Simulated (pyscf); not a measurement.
Optimised with ωB97X-D3(BJ)/def2-SVP in PySCF.

Problem. PBE/def2-TZVP puts the barrier of H₂N–Si(OH)(OH)–OH + HF → HO–Si(OH)(OH)–F + NH₃ (four-centre exchange; singlet surface; N–Si, F–H broken, F–Si, H–N formed) at -27.1 kJ/mol and the reaction energy at -89.9 kJ/mol, from the separated reactants. What do r²SCAN/def2-TZVP, PBE0-D3(BJ)/def2-TZVP, ωB97M-D3(BJ)/def2-TZVP give on the same structures?

Solution. r²SCAN: ΔE‡ = -24.5 kJ/mol, ΔE = -94.6 kJ/mol; PBE0-D3(BJ): ΔE‡ = -18.5 kJ/mol, ΔE = -85.0 kJ/mol; ωB97M-D3(BJ): ΔE‡ = -13.4 kJ/mol, ΔE = -88.7 kJ/mol. PBE's barrier lies under all of them, by 2.6 to 13.7 kJ/mol. Its reaction energy lies among theirs. On the reactant side the descent ends in a bound adduct, 55.3 kJ/mol under the separated species and 42.3 kJ/mol under the saddle at ωB97X-D3(BJ)/def2-TZVP. On the product side the descent ends in an adduct with a N–Si contact, 10.1 kJ/mol over the separated species and 62.6 kJ/mol under the saddle at ωB97X-D3(BJ)/def2-TZVP. At PBE, r²SCAN, PBE0-D3(BJ), ωB97M-D3(BJ) the saddle lies under the separated reactants, which points to a path from their complex (located at ωB97X-D3(BJ) alone). What is counted as broken (N–Si) persists as a longer contact in the product adduct; parting that adduct is a step of its own. One saddle was located; it need not be the lowest between these sides.
